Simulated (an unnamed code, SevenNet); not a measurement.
1T (CdI2-type) TiTe2: properties by level of theory

```json
[
 {"level (code)": "SevenNet-l3i5 (SevenNet)", "equilibrium lattice constant a (Å)": "3.773", "c axis length (Å)": "7.084"},
 {"level (code)": "LDA (unnamed code)", "equilibrium lattice constant a (Å)": "3.666", "c axis length (Å)": "6.340"},
 {"level (code)": "r²SCAN+rVV10 (unnamed code)", "equilibrium lattice constant a (Å)": "3.782", "c axis length (Å)": "6.616"}
]
```

Caveats: the cell comes from a level without a dispersion term, which matters for the spacing of layers, chains or molecules (LDA, and SevenNet-l3i5, a machine-learned potential trained on PBE and PBE+U data). The unnamed code's density-functional and Hartree–Fock values are scalar-relativistic unless marked +SOC, with PAW data made under PBE.

The computed numbers hold no vibrational or temperature effects.

The unnamed code is a quantum-chemistry and plane-wave program.
